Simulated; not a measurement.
Correlation energies of C₄H₇N (`CC1=NC1C`) by basis set

```xyz
12

C    -1.177    0.116    1.601
C    -0.553   -0.442    0.396
N    -0.832   -1.135   -0.607
C     0.592   -0.607   -0.470
C     1.060    0.453   -1.424
H    -0.660   -0.249    2.492
H    -1.084    1.205    1.600
H    -2.231   -0.159    1.653
H     1.333   -1.365   -0.218
H     1.912    1.003   -1.014
H     1.376    0.011   -2.373
H     0.262    1.168   -1.634
```

Total charge 0; spin multiplicity 1. The geometry is a stationary point of PBE0-D4/def2-TZVP. Frozen core, restricted reference. CBS rows extrapolate triple and quadruple zeta; past MP2 they add the triple-zeta difference.

| basis | HF (Eh) | MP2 corr. | CCSD corr. | (T) | CCSD(T) total |
| --- | --- | --- | --- | --- | --- |
| def2-TZVPP | -210.00869 | ? | -0.90152 | ? | ? |
| def2-QZVPP | ? | -0.92318 | – | – | – |
| CBS(def2) | -210.01965 | ? | -0.99765 | as TZ | ? |

Problem. Fill in the withheld values. (An estimate is asked.)

Solution. Computed: def2-TZVPP MP2 corr.: -0.86796; def2-TZVPP (T): -0.04121; def2-TZVPP CCSD(T) total: -210.95142; def2-QZVPP HF (Eh): -210.01832; CBS(def2) MP2 corr.: -0.96409; CBS(def2) CCSD(T) total: -211.05851.

Wall times of runs on this molecule (12 atoms): PBE0-D4/def2-TZVPP single point, 2 s; MP2/def2-QZVPP single point, 19 s; PBE0-D4/def2-TZVP relaxation, 20 s; CCSD(T)/def2-TZVPP single point, 2 min. They ran on 4 threads of Arm Neoverse V2. The hosts were shared, so the times are rough. The program was a development build.
